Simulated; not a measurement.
Compare A (`CNC(O)(F)F`) with its isomer B (`COC(N)(F)F`).

Computed with an electronic-structure code on PBE0-D4/def2-TZVP structures; ΔE is electronic, products minus reactants. CCSD(T)/CBS adds triple-zeta CCSD(T) − MP2 to the extrapolated MP2 energy (def2 sets, frozen cores). DFT in def2-TZVPP. B3LYP here is the variant with VWN-RPA as its local correlation; programs differ in this. Each species was taken in one conformer, which may not be the lowest.

Problem. Which isomer does CCSD(T)/CBS put lower? Give the gap. (Estimate.)

Solution. Computed: A, by 4.3 kcal/mol.

Problem. Give E(B) − E(A) in kcal/mol with B3LYP, ωB97M-V, MP2/def2-TZVPP, CCSD/def2-TZVPP, B3LYP-D4, r2SCAN-D4, PBE0-D4. (Best estimate.)

Solution. Computed: B3LYP 3.4, ωB97M-V 4.0, MP2/def2-TZVPP 4.8, CCSD/def2-TZVPP 4.1, B3LYP-D4 3.5, r2SCAN-D4 3.8, PBE0-D4 4.6. None reverses the order clearly.

Largest T1 diagnostic: 0.011.

In def2-TZVPP, CCSD(T) changes the Hartree–Fock value by +1.2 kcal/mol (the triples alone add +0.0 kcal/mol) and MP2 changes it by +1.9 kcal/mol.

Wall times of runs on species here (11 atoms): PBE0-D4/def2-TZVPP single point (2 runs), 2.9 to 3.2 s each; CCSD(T)/def2-TZVPP single point (2 runs), 2.9 to 5.2 min each. They ran on 4 threads of Arm Neoverse V1 or Intel Xeon Platinum 8259CL. The hosts were shared, so the times are rough. The program was a development build.
